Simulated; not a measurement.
HGeSi⁺, triplet: the ladder up to RCCSDT(Q)

Geometry: that of the HGeSi, quartet, kept fixed.

```xyz
3

Si    0.0000    0.0406    1.7372
Ge    0.0000   -0.0362   -0.6556
H     0.0000    1.4755   -1.1562
```

Basis cc-pVTZ. Correlated methods freeze the noble-gas cores and the filled d shells of p-block atoms, which leaves 8 electrons in 72 orbitals. R marks a restricted (for open shells ROHF) determinant, U an unrestricted one. Active spaces: valence = (8e, 9o) chosen from the atoms' valence shells. No spin–orbit coupling is included, and no scalar relativity.

Full CI isn't at hand for all of this; RCCSDT(Q) serves as the reference, and is uncertain by about the last step of the cluster series. The frozen core follows each run's orbitals, which can shift R against U totals by a few meV for light atoms and by up to 0.1 eV past Ca.

```
UHF ⟨S²⟩                          : 2.165
T1 diagnostic (RCCSD)             : 0.0561
largest doubles amplitude (RCCSD) : 0.072
```

| level | E − E(RCCSDT(Q)) (meV) | share of correlation (%) | wall time |
| --- | --- | --- | --- |
| RHF | 5376 | 0.00 | – |
| RMP2 | 1261 | 76.54 | – |
| RCCSD | 340 | 93.68 | – |
| RCCSD(T) | 77 | 98.57 | 28 s |
| BCCD(T) | 77 | 98.57 | 27 s |
| RCCSDT | 19 | 99.64 | – |
| CASSCF (valence space) | 3285 | 38.89 | – |
| NEVPT2 (valence space) | 762 | 85.83 | 17 s |
| MRCISD (valence space) | 238 | 95.57 | – |
| MRCISD+Q (valence space) | 14 | 99.73 | 15 s (H100) |

The correlation energy at RCCSDT(Q), counted from RHF, is -5.376 eV. That run took 42 s on 2 threads of AMD EPYC 7R13 with a shared H100 80 GB, shared host.

Run but not shown, since their state or frozen core can't be matched to the reference's or they repeat it: UHF, UMP2, UCCSD, UCCSD(T), UCCSDT, UCCSDT(Q).

Times hold each run's SCF and search for its determinant on a shared host, so for small cases they say little of a method's own cost; rows without a card ran on 1 thread of AMD EPYC 7R13.

Natural occupations of CASSCF (valence space) about the gap: 1.977 1.957 1.890 1.004 0.976 0.080 0.054 0.033 0.028; effectively unpaired electrons, Σ n²(2−n)², 2.09.
